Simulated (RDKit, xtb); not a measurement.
Species: chloroform, CHCl₃ (charge 0, singlet). SMILES: C(Cl)(Cl)Cl

Atoms: C1, H2, Cl3, Cl4, Cl5. Bonds: C1-H2, C1-Cl3, C1-Cl4, C1-Cl5.

Optimised bond lengths (Å) and angles (degrees) at several levels: MMFF94 with RDKit; UFF with RDKit; GFN2-xTB with xtb.

```csv
coordinate,MMFF94,UFF,GFN2-xTB
C1-H2,1.093,1.109,(withheld)
C1-Cl3,1.772,1.778,(withheld)
H2-C1-Cl3,108.3,109.5,(withheld)
Cl3-C1-Cl4,110.6,109.5,(withheld)
```

Q: Complete the blanks.

A: 
- C1-H2, GFN2-xTB: 1.091
- C1-Cl3, GFN2-xTB: 1.769
- H2-C1-Cl3, GFN2-xTB: 108.8
- Cl3-C1-Cl4, GFN2-xTB: 110.2
